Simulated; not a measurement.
Input (PBE/def2-TZVPD):

Input:
```yaml
crystal:
  periodic: [false, false, false]
  atoms:
    - {symbol: N, position_ang: [-0.00000000, -0.00000000, -0.12998002]}
    - {symbol: H, position_ang: [0.00000000, 0.00000000, 0.90986017]}
basis:
  gaussian:
    orbitals: def2-TZVPD
hamiltonian:
  xc: {name: PBE}
total_charge: 1
magnetization: {spin_polarized: true, initial_magnetization: 1}
```

Output:

```
WARN dft: RAYON_NUM_THREADS=1 ignored (pool sized by the plan → 1); use --threads N
Functional definition: PBE
integrals: 0.00 GiB planned
230 factors; their error is unknown
mean field: 0.08 GiB planned
mean field evaluation 1: about -1485.2771 eV, gradient 2.4e1 eV
mean field evaluation 2: about -1485.5961 eV, gradient 2.1e1 eV
mean field evaluation 4: about -1487.5517 eV, gradient 1.9e-1 eV
mean field evaluation 8: about -1487.5383 eV, gradient 2.7e-3 eV
mean field evaluation 16: about -1487.5989 eV, gradient 9.6e-1 eV
mean field evaluation 32: about -1487.5383 eV, gradient 3.9e-3 eV
mean field -1487.62945061 eV, -54.6693739584 hartree, gradient 2.2e-5 eV, S^2 1.101190; 4 other end points of the search recorded, 0 dependent functions left out
reference -1487.62946593 eV, -54.6693745216 hartree; 4, 3 occupied and 42, 43 virtual orbitals, 230 factors
Total energy: -1487.62946593 eV, -54.6693745216 hartree
```

The determinant is spin-contaminated: <S^2> is 1.10 against 0.75 for a pure state.
